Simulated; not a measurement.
## How the band gap of zinc-blende HgS (metastable phase) moves with the method

No measured gap is used here.

| level (code) | value (eV) | cell (Å³/atom) |
|---|---|---|
| LDA+SOC | 0.04 (indirect) | 24.91 |
| PBE+SOC | 0.04 (indirect) | 24.91 |
| PBEsol+SOC | 0.04 (indirect) | 24.91 |
| RPBE | 0.00 | 24.91 |
| PBE-D3(BJ) | 0.00 | 25.86 |
| rVV10 | 0.00 | 27.17 |
| HSE06+SOC | 0.38 (direct) | 24.91 |
| Hartree–Fock | 6.53 | 24.91 |

Computed values are for a static lattice. Levels without +SOC have no spin–orbit coupling; in compounds of heavy elements it often narrows gaps, but here the semilocal levels show a small gap only with it. A gap of zero means that the bands touch or overlap; how far they overlap is not shown.  Values are at the measured cell; PBE-D3(BJ) at the level's own equilibrium cell; rVV10 at the level's own equilibrium cell. Cutoffs and k meshes differ between the levels. The program's density-functional and Hartree–Fock values are scalar-relativistic unless marked +SOC, with PAW data made under PBE.

The program is a code for electronic structure.
